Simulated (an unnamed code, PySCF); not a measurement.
Breaking the O1–H2 bond in H2O (SMILES O) (multiplicity 1 held, fragments rigid). Energies count from the point at 0.963 Å.
Geometry at that point (charge 0, multiplicity 1):
```xyz
3

O     -0.0006     0.1169     0.0000
H     -0.7628    -0.4711     0.0000
H      0.7672    -0.4639     0.0000
```

Restricted levels (R-, RO-) in cc, def2 and unpolarised 6-31G sets keep to the state of the molecule at rest. U- levels take the lowest unrestricted solution at each point, which mixes spins at long bonds. Active spaces are followed from a long bond inwards. Curves can end on different states.

Frozen-core correlation. Rows in 6-31G* carry no dispersion term and start afresh at each structure (6-31G* with six Cartesian d functions). MP2/6-31G* freezes PySCF's default core.

Programs: unnamed code (Gaussian basis) for Hartree–Fock, density functionals and correlated methods; PySCF for 6-31G* rows. Each number belongs to the level named beside it.

```
level                                  energy at R = 3.081 Å (kcal/mol)
-------------------------------------  --------------------------------
U-HF/cc-pVTZ                                                      86.19
R-PBE/cc-pVTZ                                                    154.35
U-PBE/cc-pVTZ                                                    122.05
R-B3LYP/cc-pVTZ                                                  168.24
R-MP2/6-31G*                                                     131.07
U-SCS-MP2/cc-pVTZ                                                123.87
CASSCF(2,2)/cc-pVTZ                                                 ___
FIC-NEVPT4(SD) on CASSCF(2,2)/cc-pVTZ                            120.86
FIC-MRCISD on CASSCF(2,2)/cc-pVTZ                                119.13
```

**Question.** Fill in the missing entries.

**Answer.** 
- CASSCF(2,2)/cc-pVTZ, energy at R = 3.081 Å (kcal/mol): 102.12

Doubts at one or more of the structures used: a spin-contaminated determinant (U-HF/cc-pVTZ, U-PBE/cc-pVTZ, U-SCS-MP2/cc-pVTZ); a restricted determinant that unrestricted orbitals would lower (R-PBE/cc-pVTZ, R-B3LYP/cc-pVTZ, R-MP2/6-31G*).

The unnamed code is a program for electronic structure.
